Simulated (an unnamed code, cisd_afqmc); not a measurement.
Barrier from AlH3 (SMILES [AlH3]) + H2 (molecular hydrogen, SMILES [H][H]) to the saddle point below; geometries are wB97X-D3(BJ)/def2-SVP stationary points, and the saddle point found need not be the lowest.
```
Al
H 1 1.5740
H 1 1.5740 2 133.31
H 1 1.6768 2 113.34 3 180.00
H 4 1.0832 1 74.63 2 90.00
H 4 1.0832 5 149.25 1 0.00
```

Quantity: barrier height (electronic, no zero-point energy), in kcal/mol. Radicals and triplets start from unrestricted determinants; spin-orbit coupling is neglected. Correlated methods leave the cores frozen. No relativity. The Monte Carlo rows (phaseless AFQMC, CISD trial, step 0.005/hartree) carry one-sigma bars that omit the constraint's bias. Outlying blocks are dropped, and bars are widened where a walk drifts. Over all cases where full CI ran beside it in this data, AFQMC minus full CI had a median of +0.1 mEh and passed +0.4 mEh in a tenth of the cases. CBS(X,Y): correlation extrapolated as X^-3, Hartree-Fock from the larger set (Q,5: extrapolated as (X+1)exp(-9√X)). A bracket is a step between two methods taken in the basis named. Where a partner has so few electrons that a lower coupled-cluster level is exact, that level stands in.

```
level                                                                                  program  barrier height (kcal/mol)
-------------------------------------------------------------------------  -------------------  -------------------------
HF/CBS(cc-pV(Q+d)Z,cc-pV(5+d)Z)                                                        unnamed                       31.1
PBE0/def2-TZVPD                                                                        unnamed                       14.7
wB97X-V/def2-TZVPD                                                                     unnamed                       19.1
MP2/cc-pV(Q+d)Z                                                                        unnamed                       20.7
MP2/cc-pV(5+d)Z                                                                        unnamed                       20.7
CCSD/CBS(cc-pV(T+d)Z,cc-pV(Q+d)Z)                                                      unnamed                       21.1
CCSD(T)/CBS(cc-pV(T+d)Z,cc-pV(Q+d)Z)                                                   unnamed                       19.5
AFQMC/CISD/cc-pV(D+d)Z                                                              cisd_afqmc                 21.0 ± 0.1
CCSD(T)/CBS(cc-pV(T+d)Z,cc-pV(Q+d)Z) + [AFQMC/CISD - CCSD(T)]/cc-pV(T+d)Z  unnamed + cisd_afqmc                 19.2 ± 0.1
CCSD(T)/CBS(cc-pV(Q+d)Z,cc-pV(5+d)Z) + [AFQMC/CISD - CCSD(T)]/cc-pV(T+d)Z  unnamed + cisd_afqmc                 19.3 ± 0.1
```

The unnamed code is a first-principles code.
